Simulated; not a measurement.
# BH2− (singlet): inputs that go wrong at distance B1–H2 = 1.247 Å

2 inputs are run for BH2− (singlet) as typed; the log has to tell whether the result can be used and what must change.

Program: an electronic-structure code, Gaussian basis. Level of theory: the settings change from run to run. These are calculated values, not measurements.

16 further runs of the same task are left out: 2 for a known fault of the program, 13 that didn't finish, 1 set aside as unsound or not needed.

**1. The system**

The geometry derives from a PBE0/def2-TZVPD stationary point (not a proven minimum). One bond is set to the value named and the two fragments are kept rigid.

3 atoms, charge -1, spin multiplicity 1.

Atoms are counted from 1 here; the program's logs count them from 0.

Bond lengths: B1–H2 1.247 Å, B1–H3 1.247 Å. Angles: H2–B1–H3 102.0°.

**2. Try 1**

Contents of in.yaml:

```yaml
crystal:
  periodic: [false, false, false]
  atoms:
    - {symbol: B, position_ang: [0.000000, -0.123368, 0.000000]}
    - {symbol: H, position_ang: [0.000000, 0.661614, -0.969076]}
    - {symbol: H, position_ang: [0.000000, 0.661614, 0.969076]}
basis:
  gaussian: {orbitals: "6-31++G**"}
total_charge: -1
correlation: {method: fic_mrcisd_q, electrons: outside_noble_gas, active_space: {window: {electrons: 2, orbitals: 2}, places: [1, 2]}}
scf: {lower_state_search: full}
```

Started as:

```sh
dft run in.yaml --threads 1 --pin off --events-out ev --progress --plain --max-ram 2393MiB
```

The log of the run:

```text
Error: invalid value for `correlation.active_space`: name one of window, places and ras
```

Wall time 0.03 s (1 thread of Arm Neoverse V1, shared host).

What is wrong: The run was refused. The active space is defined twice. Fix: keep one definition.

**3. Try 2**

Contents of in.yaml:

```yaml
crystal:
  periodic: [false, false, false]
  atoms:
    - {symbol: B, position_ang: [0.000000, -0.123368, 0.000000]}
    - {symbol: H, position_ang: [0.000000, 0.661614, -0.969076]}
    - {symbol: H, position_ang: [0.000000, 0.661614, 0.969076]}
basis:
  gaussian: {orbitals: pcseg-2}
total_charge: -1
correlation: {method: fic_mrcisd_q, electrons: valence, active_space: {window: {electrons: 2, orbitals: 2}, states: [{multiplicity: 1, weights: [1, 1]}], root: 2}}
```

The command is unchanged.

The log of the run:

```text
Error: the active space averages no state 2, counted from zero
```

Wall time 0.03 s (1 thread of Arm Neoverse V1, shared host).

**Diagnosis.** The run was refused. The root asked for lies beyond the states averaged. To mend it, average more states or name a lower root.

**4. Summary**

| try | level | ended | cause | time |
| --- | --- | --- | --- | --- |
| 1 | MRCISD+Q(2,2)/6-31++G** | refused | the active space is defined twice | 0.03 s |
| 2 | MRCISD+Q(2,2)/pcseg-2 | refused | the root asked for lies beyond the states averaged | 0.03 s |

2 refused.
